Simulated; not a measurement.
An input meant for the cluster MgF2⁻ (charge -1, doublet).

```yaml
crystal:
  periodic: [false, false, false]
  atoms:
    - {symbol: Mg, position_ang: [-0.421330, -0.263860, -0.294463]}
    - {symbol: F, position_ang: [1.222003, -0.124428, -1.070118]}
    - {symbol: F, position_ang: [-0.800673, 0.388289, 1.364581]}
basis:
  gaussian: {orbitals: def2-mTZVP}
total_charge: 4
hamiltonian: {xc: {name: revPBE}, dispersion: d3bj}
scf: {omitted_lower_state_checks: [starts]}
output: {forces: true}
```

```sh
$ dft run in.yaml --threads 4 --pin off --events-out ev --progress --plain --max-ram 3916MiB
```

Output, abridged:

```
Functional definition: revPBE
471 factors; their error is unknown
mean field evaluation 1: about -10756.3964 eV, gradient 1.1e2 eV
mean field evaluation 2: about -10760.3598 eV, gradient 9.2e1 eV
mean field evaluation 4: about -10770.6474 eV, gradient 1.4e1 eV
mean field evaluation 8: about -10770.5172 eV, gradient 9.6e0 eV
mean field evaluation 16: about -10772.7284 eV, gradient 1.4e0 eV
mean field evaluation 32: about -10772.8014 eV, gradient 7.3e-7 eV
mean field -10772.80140279 eV, -395.8931494856 hartree, gradient 6.5e-7 eV, S^2 0.000000; 0 other end points of the search recorded, 0 dependent functions left out
reference -10772.80143586 eV, -395.8931507009 hartree; 13, 13 occupied and 39, 39 virtual orbitals, 471 factors
Total energy: -10772.85292942 eV, -395.8950430542 hartree
Atom 0 at    -0.421330    -0.263860    -0.294463 Å, force    -6.592255    -4.128437    -4.607254 eV/Å
Atom 1 at     1.222003    -0.124428    -1.070118 Å, force     9.265437     0.551091    -4.881642 eV/Å
Atom 2 at    -0.800673     0.388289     1.364581 Å, force    -2.673182     3.577346     9.488896 eV/Å
Dipole moment:    -0.176606    -0.110600    -0.123428 e Å
Checks for a lower state left out: starts
```

(1) Something in this input is off. What?

## Answers

(1) The charge is far from what the species holds (4 typed, -1 meant). Self-consistency was reached. The result belongs to that input, not to the species as meant.

Run time: the run behind this (3 atoms in its input) needed 0.8 s on 4 threads of AMD EPYC 7B13. The host was shared, so the time is rough. The program was a development build.
